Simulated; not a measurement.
Input for the program: R-r2SCAN/def2-TZVPPD on COS (SMILES O=C=S) with ghost functions, monomers drawn apart or pushed together. Files ending in .json are basis or fitting sets from the Basis Set Exchange.

Input:
```yaml
crystal:
  periodic: [false, false, false]
  atoms:
    - {symbol: O, position_ang: [-1.36860890, 0.33362584, 4.08174303]}
    - {symbol: C, position_ang: [-0.29311118, -0.05311863, 4.25109351]}
    - {symbol: S, position_ang: [1.16043819, -0.57589572, 4.48063290]}
basis:
  gaussian:
    orbitals: def2-TZVPPD.json
    ghost_atoms:
      - {symbol: C, position_ang: [-0.04973676, 0.02689020, 0.19316602]}
      - {symbol: H, position_ang: [0.14767228, -1.00240506, 0.48963503]}
      - {symbol: H, position_ang: [-0.99911758, 0.35233577, 0.61571593]}
      - {symbol: H, position_ang: [0.75132934, 0.66743643, 0.55963636]}
      - {symbol: H, position_ang: [-0.09599579, 0.08912378, -0.89311585]}
hamiltonian:
  xc: {name: r2SCAN}
scf: {lower_state_search: off}
```

Output:

```
WARN dft: RAYON_NUM_THREADS=2 ignored (pool sized by the plan → 2); use --threads N
Functional definition: r2SCAN
these checks for a lower state are left out or cut short: stability, starts, cluster_reference, orbital_swaps, neighbouring_geometries, increment
integrals: 0.14 GiB planned
1040 factors; their error is unknown
mean field: 0.98 GiB planned
mean field evaluation 1: about -13913.7270 eV, gradient 5.3e1 eV
mean field evaluation 2: about -13877.4222 eV, gradient 1.3e2 eV
mean field evaluation 4: about -13918.4931 eV, gradient 1.8e1 eV
mean field evaluation 8: about -13919.2307 eV, gradient 1.6e-1 eV
mean field evaluation 16: about -13919.2204 eV, gradient 4.2e-5 eV
mean field -13919.22040748 eV, -511.5219151885 hartree, gradient 2.4e-6 eV, S^2 0.000000; 0 other end points of the search recorded, 0 dependent functions left out
reference -13919.22042591 eV, -511.5219158656 hartree; 15, 15 occupied and 218, 218 virtual orbitals, 1040 factors
Total energy: -13919.22042591 eV, -511.5219158656 hartree
Checks for a lower state left out: stability, starts, cluster_reference, orbital_swaps, neighbouring_geometries, increment
```

The run converged.

Cost: about 2.7 core-seconds (a rough figure).
